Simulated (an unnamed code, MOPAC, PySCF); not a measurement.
Pair of molecules: C2H4 (SMILES C=C) (first 6 atoms) with C2H2 (SMILES C#C); geometry from B3LYP-D3(BJ)/def2-TZVP, rigid monomers moved along the line of their centres of mass till C2···H9 is 2.51 Å.
(charge 0, multiplicity 1):
| atom | x (Å) | y (Å) | z (Å) |
|---|---|---|---|
| C | -0.7172 | -0.1881 | -0.1177 |
| C | 0.6038 | -0.0871 | -0.1616 |
| H | -1.3570 | 0.6850 | -0.1639 |
| H | -1.2126 | -1.1480 | -0.0357 |
| H | 1.2435 | -0.9603 | -0.1174 |
| H | 1.0992 | 0.8726 | -0.2454 |
| C | 0.0552 | 0.1347 | 3.3385 |
| C | 0.0977 | 0.2335 | 4.5312 |
| H | 0.0175 | 0.0473 | 2.2774 |
| H | 0.1356 | 0.3209 | 5.5895 |

| level | interaction energy (kcal/mol) | minus MP2/CBS(aug-cc-pVDZ, aug-cc-pVTZ) + ΔCCSD(T)/aug-cc-pVDZ | cost |
|---|---|---|---|
| AM1 | -0.55 | 0.43 | - |
| PM6 | -0.41 | 0.57 | - |
| HF/3-21G (no counterpoise) | -1.35 | -0.37 | - |
| HF/6-31G* (no counterpoise) | 0.03 | 1.01 | - |
| PBE/def2-TZVPPD | -0.57 | 0.41 | ×1 |
| PBE-D3(BJ)/def2-TZVPPD | -1.48 | -0.50 | ×1 |
| B3LYP/6-31G* | -0.25 | 0.73 | - |
| B3LYP/def2-TZVPPD | 0.18 | 1.16 | ×1 |
| B3LYP-D4/def2-TZVPPD | -1.05 | -0.07 | ×1 |
| PBE0/def2-TZVPPD | -0.60 | 0.38 | ×1 |
| SCS-MP2/aug-cc-pVDZ | -0.17 | 0.81 | - |
| CCSD/aug-cc-pVDZ | -0.17 | 0.81 | - |
| CCSD(T)/aug-cc-pVDZ | -0.44 | 0.54 | ×10 |
| MP2/CBS(aug-cc-pVDZ, aug-cc-pVTZ) + ΔCCSD(T)/aug-cc-pVDZ | -0.98 | 0.00 | ×10 |

 The comparison column counts from a level with limits of its own.

The rows run from -1.48 (PBE-D3(BJ)/def2-TZVPPD) to 0.18 kcal/mol (B3LYP/def2-TZVPPD). The dispersion term adds -0.91 in PBE-D3(BJ), -1.23 in B3LYP-D4. The 3 functionals in def2-TZVPPD without D3 or D4 span 0.78, from PBE0 to B3LYP.

Monomers are frozen at their geometry in the pair; levels with a basis set take the counterpoise correction. Rows marked so take none.

Correlated levels freeze the cores. CBS(a, b) extrapolates the correlation energy as X⁻³ and adds the Hartree–Fock energy of set b. Rows in 3-21G, 6-31G* carry no dispersion term and start afresh at each structure (6-31G* with six Cartesian d functions). The state that AM1, PM6 reach isn't checked.

Programs: unnamed code; MOPAC for AM1, PM6 (differences of heats of formation); PySCF for 3-21G rows, 6-31G* rows, the dispersion terms. Values without a source in brackets are computed.

Costs are rough ratios of core time to PBE/def2-TZVPPD (about 7 s over the structures, on one shared machine); a dash marks a level with no comparable run of its own.
